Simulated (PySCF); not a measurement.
PySCF input (M06-2X/def2-TZVPD):

```python
from pyscf import gto, scf, dft

mol = gto.M(
    atom='''
    Si   -0.49841970    0.00486093    0.06399349
    F     1.09456165   -0.01067492   -0.14053381
    H    -0.98411482    1.37715731   -0.18646318
    H    -1.09796832   -0.94325675   -0.89696433
    H    -0.79109593   -0.40587932    1.45232295
    ''',
    basis='def2-tzvpd',
    charge=1,
    spin=1,
    verbose=4,
)

mf = dft.UKS(mol, xc='m062x').density_fit(auxbasis='def2-universal-jkfit')
mf.grids.level = 4
mf.conv_tol = 1e-9
mf.max_cycle = 100
mf.max_memory = 1500
mf.kernel()
if not mf.converged:
    mf = mf.newton()
    mf.kernel(mf.make_rdm1())
for _ in range(2):
    mo, _, stable, _ = mf.stability(return_status=True)
    if stable:
        break
    mf.kernel(mf.make_rdm1(mo, mf.mo_occ))
mf.analyze()
```

End of the output:

```
Extra cycle  E= -390.714689781095  delta_E= -4.98e-11  |g|= 3.51e-06  |ddm|= 1.24e-05
converged SCF energy = -390.714689781095  <S^2> = 0.75971711  2S+1 = 2.0096936
uhf_internal: lowest eigs of H = [0.00802411 0.19946011 0.22605561]
<class 'pyscf.df.df_jk.DFUKS'> wavefunction is stable in the internal stability analysis
**** SCF Summaries ****
Total Energy =                        -390.714689781094705
Nuclear Repulsion Energy =              62.929249011586464
One-electron Energy =                 -660.012620381672718
Two-electron Energy =                  206.368681588991564
Two-electron Coulomb Energy =          238.498734959301345
DFT Exchange-Correlation Energy =      -32.130053370309781
HOMO-LUMO gap [eV] =                     3.717554592977040
**** MO energy ****
                             alpha | beta                alpha | beta
MO #1   energy= -67.3589123163119  | -67.3575495104875  occ= 1 | 1
MO #2   energy= -25.5198987063971  | -25.5150229449348  occ= 1 | 1
MO #3   energy= -5.89444980784173  | -5.89456747666181  occ= 1 | 1
MO #4   energy= -4.20924712670698  | -4.20488649979847  occ= 1 | 1
MO #5   energy= -4.20453980435387  | -4.2027965755689   occ= 1 | 1
MO #6   energy= -4.20237345421461  | -4.20268110488456  occ= 1 | 1
MO #7   energy= -1.60396925253958  | -1.58981178276784  occ= 1 | 1
MO #8   energy= -0.955600194074897 | -0.915989993341171 occ= 1 | 1
MO #9   energy= -0.841074545880207 | -0.803858565551442 occ= 1 | 1
MO #10  energy= -0.8184567163627   | -0.794725324062005 occ= 1 | 1
MO #11  energy= -0.810706325822824 | -0.772884234124423 occ= 1 | 1
MO #12  energy= -0.74736494928081  | -0.665027296068843 occ= 1 | 1
MO #13  energy= -0.695468817117493 | -0.528409683491347 occ= 1 | 0
MO #14  energy= -0.227275648073758 | -0.227833245645625 occ= 0 | 0
MO #15  energy= -0.176384677452424 | -0.17196360099506  occ= 0 | 0
MO #16  energy= -0.174031573296334 | -0.171890612865534 occ= 0 | 0
MO #17  energy= -0.161831999484958 | -0.154057052822127 occ= 0 | 0
MO #18  energy= -0.100313490668265 | -0.10107581184475  occ= 0 | 0
MO #19  energy= -0.0959739101096401 | -0.0899913679133545 occ= 0 | 0
MO #20  energy= -0.0875003701591802 | -0.0868995030999671 occ= 0 | 0
MO #21  energy= -0.082523633759217 | -0.0798434268744354 occ= 0 | 0
MO #22  energy= -0.072081253629415 | -0.0703640783981207 occ= 0 | 0
MO #23  energy= -0.0367782546077541 | -0.0343701937993096 occ= 0 | 0
MO #24  energy= -0.0250946447751466 | -0.019618467147947 occ= 0 | 0
MO #25  energy= -0.0100193398891077 | -0.0053181129283332 occ= 0 | 0
MO #26  energy= -0.00989882795855478 | -0.00264351402229646 occ= 0 | 0
MO #27  energy= 0.02383614787119   | 0.0221600298829153 occ= 0 | 0
MO #28  energy= 0.0267541092805601 | 0.0272392323073636 occ= 0 | 0
MO #29  energy= 0.0535561176134025 | 0.0504286784290405 occ= 0 | 0
MO #30  energy= 0.0605794788306478 | 0.0536045297348431 occ= 0 | 0
MO #31  energy= 0.0618114435485342 | 0.0618507237995409 occ= 0 | 0
MO #32  energy= 0.0631645069152079 | 0.0647692317674647 occ= 0 | 0
MO #33  energy= 0.114133480388787  | 0.103314790026382  occ= 0 | 0
MO #34  energy= 0.115603832315556  | 0.107101480690727  occ= 0 | 0
MO #35  energy= 0.117246965453729  | 0.117085103910094  occ= 0 | 0
MO #36  energy= 0.126689218830832  | 0.126926853764143  occ= 0 | 0
MO #37  energy= 0.176735437099244  | 0.172543468017508  occ= 0 | 0
MO #38  energy= 0.194365135778845  | 0.185063213139758  occ= 0 | 0
MO #39  energy= 0.19736644818282   | 0.198975927725783  occ= 0 | 0
MO #40  energy= 0.232855762437418  | 0.231023070241404  occ= 0 | 0
MO #41  energy= 0.248377236470197  | 0.245414394638276  occ= 0 | 0
MO #42  energy= 0.248495567189482  | 0.249787980482874  occ= 0 | 0
MO #43  energy= 0.275885900338328  | 0.269418981888843  occ= 0 | 0
MO #44  energy= 0.280247911997438  | 0.271281141373159  occ= 0 | 0
MO #45  energy= 0.354575109337153  | 0.35440056409088   occ= 0 | 0
MO #46  energy= 0.364501095880934  | 0.364540230065946  occ= 0 | 0
MO #47  energy= 0.364940976981237  | 0.365734403632765  occ= 0 | 0
MO #48  energy= 0.423046369067616  | 0.419815187132431  occ= 0 | 0
MO #49  energy= 0.462886427834852  | 0.462421638794417  occ= 0 | 0
MO #50  energy= 0.465226955721902  | 0.465468187065125  occ= 0 | 0
MO #51  energy= 0.53056267230017   | 0.531739382486215  occ= 0 | 0
MO #52  energy= 0.539298809554308  | 0.540388338477134  occ= 0 | 0
MO #53  energy= 0.583302763680399  | 0.58212083611727   occ= 0 | 0
MO #54  energy= 0.694372991271287  | 0.69791936861165   occ= 0 | 0
MO #55  energy= 0.712695417522002  | 0.714635767915437  occ= 0 | 0
MO #56  energy= 0.741212494778083  | 0.738868230165248  occ= 0 | 0
MO #57  energy= 0.758418842506733  | 0.757954669318227  occ= 0 | 0
MO #58  energy= 0.84781562400754   | 0.847453228703046  occ= 0 | 0
MO #59  energy= 0.849816347086689  | 0.849540062230502  occ= 0 | 0
MO #60  energy= 0.881397579774841  | 0.877448871413902  occ= 0 | 0
MO #61  energy= 0.885550304803408  | 0.883653372983171  occ= 0 | 0
MO #62  energy= 0.894379271798053  | 0.885721206555484  occ= 0 | 0
MO #63  energy= 0.922673005882511  | 0.917334977827909  occ= 0 | 0
MO #64  energy= 0.925807818619752  | 0.923672809560868  occ= 0 | 0
MO #65  energy= 0.973734810130241  | 0.972171951975795  occ= 0 | 0
MO #66  energy= 1.07256703180337   | 1.07400787857207   occ= 0 | 0
MO #67  energy= 1.16074246061441   | 1.15388097835744   occ= 0 | 0
MO #68  energy= 1.16940639418732   | 1.16667857628504   occ= 0 | 0
MO #69  energy= 1.1950530057667    | 1.193117218562     occ= 0 | 0
MO #70  energy= 1.25339256286512   | 1.25183209847746   occ= 0 | 0
MO #71  energy= 1.27415382070903   | 1.26944964509302   occ= 0 | 0
MO #72  energy= 1.35492515144573   | 1.35474024855109   occ= 0 | 0
MO #73  energy= 1.58495073285526   | 1.54690051594974   occ= 0 | 0
MO #74  energy= 1.62331942156254   | 1.60989717019773   occ= 0 | 0
MO #75  energy= 1.70638640032193   | 1.67613033909623   occ= 0 | 0
MO #76  energy= 1.75805803857736   | 1.75299086501217   occ= 0 | 0
MO #77  energy= 1.77391539687124   | 1.76851232338817   occ= 0 | 0
MO #78  energy= 1.79972935423355   | 1.78680835594635   occ= 0 | 0
MO #79  energy= 2.05321143831648   | 2.0563769438409    occ= 0 | 0
MO #80  energy= 2.08275370301986   | 2.09152042095384   occ= 0 | 0
MO #81  energy= 2.12058217035208   | 2.12127011611019   occ= 0 | 0
MO #82  energy= 2.15306461893623   | 2.16193162086243   occ= 0 | 0
MO #83  energy= 2.1620476440467    | 2.16923269106865   occ= 0 | 0
MO #84  energy= 2.34667847396415   | 2.35681626080908   occ= 0 | 0
MO #85  energy= 2.37380662951879   | 2.38019093789124   occ= 0 | 0
MO #86  energy= 2.48275892087891   | 2.49068065600744   occ= 0 | 0
MO #87  energy= 2.59961720608067   | 2.59689743596336   occ= 0 | 0
MO #88  energy= 2.68144730354493   | 2.6715670227163    occ= 0 | 0
MO #89  energy= 2.7276743183059    | 2.72679559848243   occ= 0 | 0
MO #90  energy= 3.22159897030835   | 3.23769337076788   occ= 0 | 0
MO #91  energy= 3.23310894753867   | 3.24078401483294   occ= 0 | 0
MO #92  energy= 3.66792459845114   | 3.6713653440027    occ= 0 | 0
MO #93  energy= 4.01592654498707   | 4.02172231247137   occ= 0 | 0
MO #94  energy= 6.02847967348493   | 6.04018412415636   occ= 0 | 0
MO #95  energy= 6.04499986821632   | 6.04128291302289   occ= 0 | 0
MO #96  energy= 6.10378315308966   | 6.1031067017686    occ= 0 | 0
MO #97  energy= 6.64669282205155   | 6.65302936738094   occ= 0 | 0
MO #98  energy= 6.64974834276319   | 6.65583389053113   occ= 0 | 0
MO #99  energy= 6.66654333739492   | 6.66992331852189   occ= 0 | 0
MO #100 energy= 6.66664803745948   | 6.67022364771183   occ= 0 | 0
MO #101 energy= 6.7439159197393    | 6.74599130922972   occ= 0 | 0
MO #102 energy= 6.75295781175379   | 6.75242404788993   occ= 0 | 0
MO #103 energy= 6.93173953121362   | 6.93298222575037   occ= 0 | 0
MO #104 energy= 8.21224896724431   | 8.22948846402669   occ= 0 | 0
[...]
```

This state (charge 1, doublet) is run at the relaxed geometry of the species with charge 0 and multiplicity 1.
